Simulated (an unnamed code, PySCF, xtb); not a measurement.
Donors bound to In(H)3. Gas-phase values, no solvent. One relaxed conformer stands for each flexible species; it need not be the lowest. Strings in code marks are SMILES.

Quantity: electronic binding energy of the ligand (relaxed singlet parts, no counterpoise or zero-point term), in kcal/mol. The restricted reference of [In(H)3(pyridine)] and `c1ccncc1` is unstable towards unrestricted orbitals.

Level 1: PBE-D3(BJ)/def2-TZVP // PBE0-D4/def2-SVP (PySCF)
Level 2: frozen-core MP2/def2-TZVPP // PBE0-D4/def2-SVP (unnamed code)
Level 3: HF/def2-TZVPP // PBE0-D4/def2-SVP (unnamed code)
Level 4: GFN2-xTB (xtb)

| species | level 1 | level 2 | level 3 | level 4 |
|---|---|---|---|---|
| NCH: [In(H)3(NCH)] | 10.4 | 11.9 | 7.83 | 20.1 |
| H2O: [In(H)3(H2O)] | 12.7 | 13.1 | 9.93 | 21.1 |
| NH3: [In(H)3(NH3)] | 19.8 | 20.8 | 16.3 | 23.6 |
| CH3OH: [In(H)3(CH3OH)] | 13.7 | 15.5 | 11.0 | 22.1 |
| pyridine: [In(H)3(pyridine)] | 20.2 | 23.2 | 15.3 | 30.5 |
